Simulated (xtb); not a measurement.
# C2H2F2O2 (difluoroacetic acid): GFN1-xTB

Wanted: a geometry optimisation of C2H2F2O2 (difluoroacetic acid). 

Program for the calculation: xtb 6.7.1.

4 further runs of the same task are left out: 4 set aside as unsound or not needed.

### 1 Starting point

C2H2F2O2: 8 atoms, total charge 0, spin state singlet. As SMILES, `O=C(O)C(F)F`. All atoms were displaced at random from a relaxed shape. The run starts from this shape.

Bond lengths: O1–C2 1.212 Å, C2–O3 1.306 Å, C2–C4 1.460 Å, C4–F5 1.460 Å, C4–F6 1.335 Å, O3–H7 0.992 Å, C4–H8 1.119 Å. Angles: O1–C2–O3 120.6°, O1–C2–C4 124.8°, O3–C2–C4 114.4°, C2–C4–F5 109.1°, C2–C4–F6 112.7°, F5–C4–F6 110.2°, C2–O3–H7 115.1°, C2–C4–H8 111.0°, F5–C4–H8 107.8°, F6–C4–H8 105.9°.

### 2 A geometry optimisation at GFN1-xTB

.CHRG

```
0
```

.UHF

```
0
```

struc.tmol

```
$coord
      0.887831127872     -2.921970122941      0.887604360737  o
      0.675671575860     -0.670607109846      0.521526615874  c
      2.586279174163      0.849356303974      0.888303559403  o
     -1.560989367986      0.546773356899     -0.539044377050  c
     -2.102395902691     -0.556618830009     -3.008727449323  f
     -3.579594814311      0.354134675755      0.961265885075  f
      4.143678062512      0.029555316589      1.531547434964  h
     -1.236731262261      2.617969881273     -0.813451507606  h
$end
```

On the command line:

```bash
$ xtb struc.tmol --gfn 1 --opt extreme > out.txt
```

The program printed:

```text
* xtb version 6.7.1
[...]
          :  # basis functions                  28          :
[...]
          :  # electrons                        36          :
[...]
          :  Hamiltonian                  GFN1-xTB          :
[...]
          :  net charge                          0          :
          :  unpaired electrons                  0          :
[...]
   *** convergence criteria satisfied after 10 iterations ***
[...]
   *** GEOMETRY OPTIMIZATION CONVERGED AFTER 9 ITERATIONS ***
[...]
   *** convergence criteria satisfied after 3 iterations ***
[...]
         ::                     SUMMARY                     ::
         :::::::::::::::::::::::::::::::::::::::::::::::::::::
         :: total energy             -24.989614594287 Eh    ::
         :: gradient norm              0.000026033711 Eh/a0 ::
         :: HOMO-LUMO gap              5.086296326709 eV    ::
         ::.................................................::
         :: SCC energy               -25.108455511650 Eh    ::
         :: -> electrostatic           0.122447801827 Eh    ::
         :: repulsion energy           0.120721652729 Eh    ::
         :: dispersion energy         -0.001880735366 Eh    ::
         :: halogen bond corr.         0.000000000000 Eh    ::
         :: add. restraining           0.000000000000 Eh    ::
         :: total charge               0.000000000000 e     ::
         :::::::::::::::::::::::::::::::::::::::::::::::::::::
[...]
        18        2.0000           -0.4927614             -13.4087 (HOMO)
        19                         -0.3058435              -8.3224 (LUMO)
[...]
     #   Z sym  total        # sym  WBO       # sym  WBO       # sym  WBO
 ---------------------------------------------------------------------------
     1   8 o    2.019 --     2 c    1.778     3 o    0.148
     2   6 c    3.842 --     1 o    1.778     3 o    1.120     4 c    0.898
     3   8 o    2.117 --     2 c    1.120     7 h    0.824     1 o    0.148
     4   6 c    3.804 --     8 h    0.952     5 f    0.936     6 f    0.936
                             2 c    0.898
     5   9 f    1.048 --     4 c    0.936
     6   9 f    1.048 --     4 c    0.936
     7   1 h    0.857 --     3 o    0.824
     8   1 h    1.020 --     4 c    0.952
 ---------------------------------------------------------------------------
[...]
          | TOTAL ENERGY              -24.989614594287 Eh   |
          | GRADIENT NORM               0.000026033711 Eh/α |
          | HOMO-LUMO GAP               5.086296326709 eV   |
           -------------------------------------------------
[...]
```

Standard error:

```text
normal termination of xtb
```

Run time: 0.16 s. Hardware: 1 thread of Intel Xeon at 2.50GHz (Skylake/Cascade Lake), shared host.

Step by step:

```csv
step,energy from the first frame kept (eV)
0,0.0000
1,-0.3032
2,-0.3866
3,-0.3945
4,-0.3966
5,-0.3967
6,-0.3967
7,-0.3967
8,-0.3967
```

After the run. Bond lengths: O1–C2 1.191 Å, C2–O3 1.330 Å, C2–C4 1.550 Å, C4–F5 1.343 Å, C4–F6 1.343 Å, O3–H7 0.973 Å, C4–H8 1.099 Å. Angles: O1–C2–O3 124.4°, O1–C2–C4 125.7°, O3–C2–C4 109.9°, C2–C4–F5 108.9°, C2–C4–F6 108.8°, F5–C4–F6 108.4°, C2–O3–H7 110.0°, C2–C4–H8 113.2°, F5–C4–H8 108.7°, F6–C4–H8 108.7°.

### 3 Results

At GFN1-xTB:

```
               quantity         value
total energy at the end  -24.98961 Eh
          dipole moment        4.07 D
            HOMO energy     -13.41 eV
            LUMO energy      -8.32 eV
          HOMO–LUMO gap       5.09 eV
      dispersion energy  -4.94 kJ/mol
```

In words: At the final geometry: Bond lengths: O1–C2 1.191 Å, C2–O3 1.330 Å, C2–C4 1.550 Å, C4–F5 1.343 Å, C4–F6 1.343 Å, O3–H7 0.973 Å, C4–H8 1.099 Å. Angles: O1–C2–O3 124.4°, O1–C2–C4 125.7°, O3–C2–C4 109.9°, C2–C4–F5 108.9°, C2–C4–F6 108.8°, F5–C4–F6 108.4°, C2–O3–H7 110.0°, C2–C4–H8 113.2°, F5–C4–H8 108.7°, F6–C4–H8 108.7°. The optimisation took 9 steps and changed the energy by -0.397 eV. Mulliken charges run from -0.50 on O3 to +0.59 on C2.
